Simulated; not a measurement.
Input for the program: R-PBE/def2-TZVPPD on H2O (SMILES O) with ghost functions. Files ending in .json are basis or fitting sets from the Basis Set Exchange.

Input:
```yaml
crystal:
  periodic: [false, false, false]
  atoms:
    - {symbol: O, position_ang: [0.17398375, -0.05301144, 3.30143988]}
    - {symbol: H, position_ang: [-0.60764281, 0.51050591, 3.30336962]}
    - {symbol: H, position_ang: [0.92314571, 0.55290836, 3.31204364]}
basis:
  gaussian:
    orbitals: def2-TZVPPD.json
    ghost_atoms:
      - {symbol: C, position_ang: [0.22529050, -1.31212054, 0.07419019]}
      - {symbol: Te, position_ang: [0.16601861, 0.84194480, 0.09775563]}
      - {symbol: C, position_ang: [0.17101836, 1.03980969, -2.05468361]}
      - {symbol: H, position_ang: [1.13179005, -1.64569210, -0.42379263]}
      - {symbol: H, position_ang: [0.22860427, -1.61950785, 1.11655451]}
      - {symbol: H, position_ang: [-0.65659520, -1.69481641, -0.43258099]}
      - {symbol: H, position_ang: [1.07943997, 0.60091944, -2.45896897]}
      - {symbol: H, position_ang: [0.14297253, 2.10269378, -2.28492568]}
      - {symbol: H, position_ang: [-0.70800100, 0.55187579, -2.46765398]}
hamiltonian:
  xc: {name: PBE}
scf: {lower_state_search: off}
```

The head of its log:

```
WARN dft: RAYON_NUM_THREADS=1 ignored (pool sized by the plan → 1); use --threads N
Functional definition: PBE
these checks for a lower state are left out or cut short: stability, starts, cluster_reference, orbital_swaps, neighbouring_geometries, increment
integrals: 0.24 GiB planned
1256 factors; their error is unknown
mean field: 1.71 GiB planned
mean field evaluation 1: about -2072.8576 eV, gradient 6.0e1 eV
mean field evaluation 2: about -2042.0310 eV, gradient 1.3e2 eV
```

Q: Predict the final total energy.

A: -76.3836 hartree.
